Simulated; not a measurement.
Input file for the program: R-wB97X-V/def2-TZVPPD on CHN (SMILES C#N). Files ending in .json are basis or fitting sets from the Basis Set Exchange.

Input:
```yaml
crystal:
  periodic: [false, false, false]
  atoms:
    - {symbol: C, position_ang: [0.17116442, -0.18985582, 3.42872352]}
    - {symbol: N, position_ang: [0.05719216, -0.08862177, 2.29809365]}
    - {symbol: H, position_ang: [0.27761362, -0.28439415, 4.48475215]}
basis:
  gaussian:
    orbitals: def2-TZVPPD.json
hamiltonian:
  xc: {name: wB97X-V}
scf: {lower_state_search: off}
```

Output:

```
WARN dft: RAYON_NUM_THREADS=1 ignored (pool sized by the plan → 1); use --threads N
Functional definition: wB97X-V
these checks for a lower state are left out or cut short: stability, starts, cluster_reference, orbital_swaps, neighbouring_geometries, increment
integrals: 0.02 GiB planned
412 factors; their error is unknown
integrals: 0.05 GiB planned
112 factors; integrals over basis functions are off by at most 7.6e-5 eV
mean field: 0.23 GiB planned
mean field evaluation 1: about -2539.7539 eV, gradient 3.6e1 eV
mean field evaluation 2: about -2538.5721 eV, gradient 4.4e1 eV
mean field evaluation 4: about -2542.3571 eV, gradient 1.1e0 eV
mean field evaluation 8: about -2542.3624 eV, gradient 2.7e-1 eV
mean field evaluation 16: about -2542.3625 eV, gradient 7.9e-6 eV
mean field -2542.36248243 eV, -93.4300979540 hartree, gradient 7.9e-6 eV, S^2 0.000000; 0 other end points of the search recorded, 0 dependent functions left out
reference -2542.36248109 eV, -93.4300979047 hartree; 7, 7 occupied and 84, 84 virtual orbitals, 412 factors
Total energy: -2542.36248109 eV, -93.4300979047 hartree
Checks for a lower state left out: stability, starts, cluster_reference, orbital_swaps, neighbouring_geometries, increment
```

The calculation finished and met its thresholds.

Cost: roughly 1.4 core-seconds.
